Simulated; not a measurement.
**BSCl: functionals against CCSD(T) at one geometry**

The atoms stand at a structure displaced at random from a GFN2-xTB minimum. How far do the functionals agree with CCSD(T) there?

Computed with an electronic-structure code, Gaussian basis. Level: single points in def2-TZVPP.

Cores are frozen in the correlated methods.

### Step 1. The system as given

SMILES `S=BCl`, 3 atoms, charge 0, spin multiplicity 1.

Atoms are counted from 1 here; the program's logs count them from 0.

Bond lengths: S1–B2 1.630 Å, B2–Cl3 1.604 Å. Angles: S1–B2–Cl3 178.7°.

Coordinates:

```xyz
3
charge 0, multiplicity 1
S    -1.06240    1.12950   -0.44570
B     0.00280   -0.02330   -0.00680
Cl    1.02390   -1.17520    0.44340
```

### Step 2. CCSD(T)/def2-TZVPP

The input, run/in.yaml:

```yaml
crystal:
  periodic: [false, false, false]
  atoms:
    - {symbol: S, position_ang: [-1.062400, 1.129500, -0.445700]}
    - {symbol: B, position_ang: [0.002800, -0.023300, -0.006800]}
    - {symbol: Cl, position_ang: [1.023900, -1.175200, 0.443400]}
basis:
  gaussian: {orbitals: def2-TZVPP}
correlation: {method: ccsd_t}
output: {forces: true}
```

The command line of these runs was not kept.

### Step 3. PBE0-D4/def2-TZVPP

run/in.yaml, as its differences from that of step 2:

```diff
@@ -8,3 +8,3 @@
   gaussian: {orbitals: def2-TZVPP}
-correlation: {method: ccsd_t}
-output: {forces: true}
+hamiltonian: {xc: pbe0, dispersion: d4}
+output: {forces: true, orbitals: {seedname: orbitals}}
```

### Step 4. wB97M-V/def2-TZVPP

run/in.yaml, as its differences from that of step 3:

```diff
@@ -8,3 +8,3 @@
   gaussian: {orbitals: def2-TZVPP}
-hamiltonian: {xc: pbe0, dispersion: d4}
-output: {forces: true, orbitals: {seedname: orbitals}}
+hamiltonian: {xc: {name: wB97M-V}}
+output: {forces: true}
```

### Step 5. r2SCAN-D4/def2-TZVPP

run/in.yaml, as its differences from that of step 4:

```diff
@@ -8,3 +8,3 @@
   gaussian: {orbitals: def2-TZVPP}
-hamiltonian: {xc: {name: wB97M-V}}
+hamiltonian: {xc: r2scan, dispersion: d4}
 output: {forces: true}
```

### Step 6. PBE-D4/def2-TZVPP

run/in.yaml, as its differences from that of step 5:

```diff
@@ -8,3 +8,3 @@
   gaussian: {orbitals: def2-TZVPP}
-hamiltonian: {xc: r2scan, dispersion: d4}
+hamiltonian: {xc: pbe, dispersion: d4}
 output: {forces: true}
```

### Step 7. LC-wPBE/def2-TZVPP

run/in.yaml, as its differences from that of step 6:

```diff
@@ -8,3 +8,3 @@
   gaussian: {orbitals: def2-TZVPP}
-hamiltonian: {xc: pbe, dispersion: d4}
+hamiltonian: {xc: {name: LC-wPBE}}
 output: {forces: true}
```

### Step 8. revPBE-D4/def2-TZVPP

run/in.yaml, as its differences from that of step 7:

```diff
@@ -8,3 +8,3 @@
   gaussian: {orbitals: def2-TZVPP}
-hamiltonian: {xc: {name: LC-wPBE}}
+hamiltonian: {xc: {name: revPBE}, dispersion: d4}
 output: {forces: true}
```

(Steps that only read results are left out.)

What does the calculation give? Wanted: energy less free atoms, CCSD(T)/def2-TZVPP; RMS force component; RMS force error; HOMO and LUMO, PBE0-D4; T1 diagnostic.

**Answer**, as computed:

| quantity | value |
| --- | --- |
| energy less free atoms, CCSD(T)/def2-TZVPP | -1031.4 kJ/mol |
| RMS force component | 1.422 to 1.641 eV/Å over the methods |
| RMS force error | PBE0-D4 0.212, wB97M-V 0.217, r2SCAN-D4 0.190, PBE-D4 0.165, LC-wPBE 0.401, revPBE-D4 0.162 eV/Å |
| HOMO and LUMO, PBE0-D4 | -8.03 and -0.88 eV |
| T1 diagnostic | 0.016 |

**Reading.** Against CCSD(T) the functionals' energies less atoms differ by -101.9 to -26.5 kJ/mol, PBE-D4 by -101.9 kJ/mol. CCSD(T) in triple zeta still lacks some correlation energy of the bonds, so part of these gaps is its own basis error and they don't rank the functionals. For forces revPBE-D4 does best and LC-wPBE worst. Frozen-core CCSD(T) forces in triple zeta carry basis errors of their own, and this is one geometry, so small gaps rank nothing.

Wall times with 3 atoms in the input: PBE-D4/def2-TZVPP, 0.55 s; revPBE-D4/def2-TZVPP, 0.55 s; LC-wPBE/def2-TZVPP, 0.75 s; PBE0-D4/def2-TZVPP, 0.75 s; r2SCAN-D4/def2-TZVPP, 1.3 s; wB97M-V/def2-TZVPP, 1.9 s; CCSD(T)/def2-TZVPP, 9.5 s. They ran on 4 threads (processor not recorded). The times give a sense of scale, and aren't a controlled comparison. The program was a development build.
